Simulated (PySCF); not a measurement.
Predicted microwave data (PySCF 2.14.0, PBE0-D3(BJ)/def2-SVP geometry optimisation, gas phase) for one isomer of C4H3Cl:

| Item | Value |
| --- | --- |
| Rotational constants | A = 17869, B = 2138, C = 1909 MHz |
| Dipole components | \|μa\| = 3.48 D, \|μb\| = 0.13 D, \|μc\| = 0.00 D |
| Inertial defect | 0.00 u·Å² |
| κ | -0.97 |

Task: Which candidate fits, each taken in the one conformer that was computed?
A. `C=C(C#C)Cl`
B. `C#C/C=C/Cl`
C. `ClC=C1C=C1`
D. `C=C1C=C1Cl`

Result: C. It is ClC=C1C=C1, a near-prolate asymmetric top, point group Cs. The candidates at the same level (rigid rotor, commonest isotopes):

```json
{"SMILES": "C=C1C=C1Cl", "A (MHz)": "11750", "B (MHz)": "2430", "C (MHz)": "2014", "μa (D)": "0.66", "μb (D)": "1.43", "μc (D)": "0.00", "Δ (u·Å²)": "0.00", "point group": "Cs", "rotor": "near-prolate asymmetric top"}
{"SMILES": "ClC=C1C=C1", "A (MHz)": "17869", "B (MHz)": "2138", "C (MHz)": "1909", "μa (D)": "3.48", "μb (D)": "0.13", "μc (D)": "0.00", "Δ (u·Å²)": "0.00", "point group": "Cs", "rotor": "near-prolate asymmetric top"}
{"SMILES": "C#CC(=C)Cl", "A (MHz)": "6853", "B (MHz)": "3083", "C (MHz)": "2126", "μa (D)": "1.01", "μb (D)": "0.94", "μc (D)": "0.00", "Δ (u·Å²)": "0.00", "point group": "Cs", "rotor": "asymmetric top"}
{"SMILES": "C#C/C=C/Cl", "A (MHz)": "48802", "B (MHz)": "1503", "C (MHz)": "1458", "μa (D)": "0.73", "μb (D)": "0.32", "μc (D)": "0.00", "Δ (u·Å²)": "0.00", "point group": "Cs", "rotor": "near-prolate asymmetric top"}
```

`C=C1C=C1Cl` has A 34 % too low; `C#C/C=C/Cl` has A 173 % too high; `C#CC(=C)Cl` has A 62 % too low. In the right answer the mirror of this Cs structure is the ab plane, so μc vanishes by symmetry. No structure here is proved a minimum.

Run times: 4 timed runs behind this (PBE0-D3(BJ)/def2-SVP geometry optimisation; inputs of 8 atoms) took 7.5 to 19 s of wall time each, on one thread of Arm Neoverse V2 (where recorded). Some hosts were shared with other jobs.
